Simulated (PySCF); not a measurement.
Compound: N-ethylacetamide, C₄H₉NO.
Z-matrix (Å and degrees, PBE0-D3(BJ)/def2-SVP geometry), rows numbered from 1:
```
C 
C   1  1.5198
N   2  1.4426  1  113.20
C   3  1.3645  2  122.67  1  -111.33
C   4  1.5140  3  114.40  2   177.39
O   4  1.2148  3  122.89  2    -2.82
H   1  1.1022  2  111.61  3   -60.13
H   1  1.1004  2  110.75  3    60.23
H   1  1.1007  2  110.70  3  -179.82
H   2  1.0994  1  110.55  3  -118.24
H   2  1.1042  1  110.31  3   123.35
H   3  1.0115  2  118.54  1    63.24
H   5  1.1012  4  110.78  3   -62.47
H   5  1.1009  4  111.01  3    57.33
H   5  1.0957  4  108.63  3   177.62
```

Method: PBE0-D3(BJ)/def2-SVP geometry optimisation, gas phase in PySCF.

Take the most abundant isotopes and a rigid rotor. The values belong to one conformer with, in the numbering `[CH3:1][CH2:2][NH:3][C:4]([CH3:5])=[O:6]`, C1–C2–N3–C4 -111°, C2–N3–C4–C5 177°.

(1) What are A, B and C (MHz)?

(2) Classify the top.

(3) Is it planar, by Δ = Ic − Ia − Ib?

(4) Give the other two planar moments, Paa and Pbb, and the rms extents of the mass along the axes.

(5) Give the coordinates in the principal-axis frame, origin at the centre of mass.

(6) Which types of transition are allowed, and where do some lines up to J = 3 fall?

(7) Estimate the classical rotational partition function at 10 K, 100 K and 500 K.

Results:

(1) Ia = 66.85, Ib = 246.31, Ic = 279.77 u·Å²; 505379 MHz·u·Å²/I gives A = 7559, B = 2052, C = 1806 MHz.

(2) A near-prolate asymmetric top. Ray's parameter κ = (2B − A − C)/(A − C) = -0.915; −1 is the prolate and +1 the oblate limit.

(3) Not planar: Δ = Ic − Ia − Ib = -33.40 u·Å². For a rigid frame Δ = −2 Σ m c², so Σ m c² = 16.70 u·Å² lies off the ab plane: 7.39 from hydrogen and 9.31 from heavier atoms. The atom farthest from that plane is 1.54 Å away.

(4) Paa = Σ m a² = (Ib + Ic − Ia)/2 = 229.62 and Pbb = Σ m b² = (Ia + Ic − Ib)/2 = 50.16 u·Å². With the mass M = 87.07 u, the rms extents √(P/M) along a, b and c are 1.62, 0.76, 0.44 Å.

(5) The sense of each axis is arbitrary; atoms in the order of the calculation.
```tsv
atom	mass (u)	a (Å)	b (Å)	c (Å)
C1	12.000	-2.470	-0.177	0.544
C2	12.000	-1.446	0.143	-0.533
N3	14.003	-0.192	-0.546	-0.348
C4	12.000	0.961	0.101	-0.011
C5	12.000	2.152	-0.810	0.196
O6	15.995	1.029	1.308	0.109
H7	1.008	-2.709	-1.253	0.570
H8	1.008	-2.094	0.112	1.537
H9	1.008	-3.409	0.367	0.361
H10	1.008	-1.199	1.214	-0.525
H11	1.008	-1.855	-0.091	-1.532
H12	1.008	-0.185	-1.557	-0.391
H13	1.008	1.973	-1.502	1.034
H14	1.008	2.348	-1.414	-0.703
H15	1.008	3.030	-0.194	0.419
```

(6) The dipole components are |μa| = 1.13 D, |μb| = 3.46 D, |μc| = 0.39 D. Intensities carry the squares of the components, which stand as 0.11 : 1.00 : 0.01 (a : b : c). Some lines, for components of 0.1 D or more:

| type | branch | J(Ka,Kc) | MHz | lower level (cm⁻¹) |
| --- | --- | --- | --- | --- |
| a | Q | 3(1,2) ← 3(1,3) | 1472 | 0.935 |
| b | R | 2(0,2) ← 1(1,1) | 2201 | 0.312 |
| a | R | 1(0,1) ← 0(0,0) | 3858 | 0.000 |
| c | Q | 3(1,3) ← 3(0,3) | 4929 | 0.771 |
| c | Q | 2(1,2) ← 2(0,2) | 5270 | 0.386 |
| c | Q | 1(1,1) ← 1(0,1) | 5508 | 0.129 |
| b | Q | 1(1,0) ← 1(0,1) | 5753 | 0.129 |
| b | R | 3(0,3) ← 2(1,2) | 6272 | 0.562 |
| a | R | 2(1,1) ← 1(1,0) | 7962 | 0.321 |
| a | R | 3(1,3) ← 2(1,2) | 11201 | 0.562 |
| a | R | 3(0,3) ← 2(0,2) | 11542 | 0.386 |
| a | R | 3(2,2) ← 2(2,1) | 11574 | 1.137 |
| a | R | 3(2,1) ← 2(2,0) | 11606 | 1.138 |
| a | R | 3(1,2) ← 2(1,1) | 11937 | 0.586 |
| c | R | 2(1,1) ← 1(0,1) | 13715 | 0.129 |
| b | R | 3(1,3) ← 2(0,2) | 16472 | 0.386 |
| b | Q | 2(2,1) ← 2(1,2) | 17259 | 0.562 |
| b | Q | 3(2,2) ← 3(1,3) | 17632 | 0.935 |
| b | R | 2(2,1) ← 1(1,0) | 24485 | 0.321 |
| c | R | 2(2,0) ← 1(1,0) | 24493 | 0.321 |
| c | R | 2(2,1) ← 1(1,1) | 24730 | 0.312 |
| b | R | 2(2,0) ← 1(1,1) | 24738 | 0.312 |
| c | Q | 3(3,1) ← 3(2,1) | 28117 | 1.525 |
| b | Q | 3(3,0) ← 3(2,1) | 28117 | 1.525 |
| b | R | 3(2,1) ← 2(1,2) | 28874 | 0.562 |
| c | R | 3(3,0) ← 2(2,0) | 39723 | 1.138 |
| c | R | 3(3,1) ← 2(2,1) | 39731 | 1.137 |

(7) Point group C1, symmetry number σ = 1; q = (√π/σ)·√((kT/h)³/(ABC)), k/h = 20836.6 MHz/K: 1010 at 10 K, 31800 at 100 K, 356000 at 500 K.

No PBE0-D3(BJ)/def2-SVP frequencies stand behind this structure, so it isn't proved a minimum. No vibrational averaging or centrifugal distortion is included, and the geometry carries the error of its method. A rigid rotor knows nothing of internal rotation, which can split or shift real lines. Quadrupole hyperfine structure (14N) is left out.

The PBE0-D3(BJ)/def2-SVP geometry optimisation behind this (15 atoms in its input) took 36 s (wall time) on one thread of Arm Neoverse V1, with a peak memory of 0.67 GiB. The host was shared, so the time is rough.
